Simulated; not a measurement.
Species: C₃H₁₃NSi₂, net charge 0, singlet state. SMILES: N([SiH2][SiH2]C)(C)C
Geometry from a B3LYP-D3(BJ)/def2-TZVP optimisation:
```xyz
19

C      2.2208     1.5154     0.0924
Si     1.7999    -0.1259    -0.7283
Si    -0.0813    -1.1030     0.2771
N     -1.3704     0.0498     0.3444
C     -2.4544    -0.1009     1.2985
C     -1.7474     0.8224    -0.8243
H      1.3770     2.2039     0.0234
H      2.4458     1.3693     1.1503
H      3.0858     1.9848    -0.3790
H      2.9429    -1.0706    -0.6147
H      1.5577     0.0884    -2.1807
H      0.2166    -1.4829     1.6825
H     -0.4237    -2.3740    -0.4353
H     -2.8211     0.8818     1.6159
H     -3.3090    -0.6545     0.8823
H     -2.1085    -0.6317     2.1856
H     -2.0968     1.8179    -0.5284
H     -2.5533     0.3476    -1.4027
H     -0.8956     0.9538    -1.4930
```


Property: enthalpy of formation at 298 K (from the atomisation energy, B3LYP-D3(BJ)/def2-TZVP harmonic zero-point and thermal terms from the program, and the atoms' enthalpies of formation in the G2/97 table, which holds older values for B and Si; no spin-orbit terms, and no core term in the frozen-core levels), in kJ/mol. Correlated levels leave the core frozen unless marked. Open shells are spin-unrestricted. Spin-orbit coupling is left out. No relativistic terms. The coupled-cluster limit lacks core correlation, which all-electron functionals hold. CBS marks a two-point X^-3 extrapolation of the correlation energy; Hartree-Fock from the larger set. [CCSD(T)-MP2]/basis is that difference in the basis named.

```
level                          program  enthalpy of formation at 298 K (kJ/mol)
----------------------  --------------  ---------------------------------------
HF/cc-pV(T+d)Z                 unnamed                                   1660.9
BLYP-D3(BJ)/def2-TZVPD  unnamed + dftd3                                     -7.3
r2SCAN-D4/def2-TZVPD   unnamed + dftd4                                    -33.2
B97M-V/def2-TZVPD              unnamed                                    -47.5
```

Predict the RI-MP2/CBS(aug-cc-pV(T+d)Z,aug-cc-pV(Q+d)Z)+[CCSD(T)-MP2]/aug-cc-pV(T+d)Z result.

-50.5 kJ/mol
